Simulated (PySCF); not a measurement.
The vertical singlet excitations below were computed for one of the candidates. The calculation used PySCF 2.14.0, density-fitted response routines, TDDFT PBE0/def2-SVPD, vertical, gas phase, core orbitals frozen in the response. Geometries: GFN2-xTB, one conformer each.

| state | λ (nm) | f |
| --- | --- | --- |
| S1 | 206.2 | 0.0008 |
| S2 | 164.9 | 0.016 |
| S3 | 154.0 | 0.106 |
| S4 | 150.9 | 0.012 |
| S5 | 148.2 | 0.0035 |
| S6 | 144.2 | 0.0000 |
| S7 | 143.0 | 0.0084 |
| S8 | 138.3 | 0.0000 |

Triplets computed (Tamm–Dancoff): 5.45, 6.22, 7.42 eV.

**Question.** Which structure fits? All have the formula C4H8O2.
A. `CCO[C@H]1CO1`
B. `CCC(=O)OC`
C. `C=COCOC`
D. `CCOCC=O`

**Answer.** B. Its S1 lies at 6.01 eV; the nearest of the others has S1 at 6.59 eV. S1 is HOMO→LUMO (98%). Löwdin shares by element: HOMO oxygen 76%, carbon 18% or more; LUMO carbon 46% or more, oxygen 43%. At the same level the other candidates give, for their lowest levels:
- `C=COCOC`: 188 nm (f 0.082); 177 nm (f 0.296); 172 nm (f 0.014); 170 nm (f 0.025); 163 nm (f 0.018); T1 4.28 eV; HOMO -6.87, LUMO 0.51 eV
- `CCOCC=O`: 302 nm (f 0.000); 210 nm (f 0.001); 176 nm (f 0.004); 170 nm (f 0.021); 167 nm (f 0.060); T1 3.49 eV; HOMO -7.40, LUMO -1.10 eV
- `CCO[C@H]1CO1`: 161 nm (f 0.010); 154 nm (f 0.024); 152 nm (f 0.005); 152 nm (f 0.019); 149 nm (f 0.022); T1 7.59 eV; HOMO -7.94, LUMO 0.89 eV

The values belong to the conformer `[CH3:1][CH2:2][C:3](=[O:4])[O:5][CH3:6]`: C1–C2–C3–O4 0°, C2–C3–O5–C6 180°.

Timing: 4 timed runs behind this (TDDFT PBE0/def2-SVPD; inputs of 14 atoms) took 24 to 41 s of wall time each, on one thread of Arm Neoverse N1 or Intel Xeon at 2.7 GHz (where recorded). Some hosts were shared with other jobs, which can slow a run.
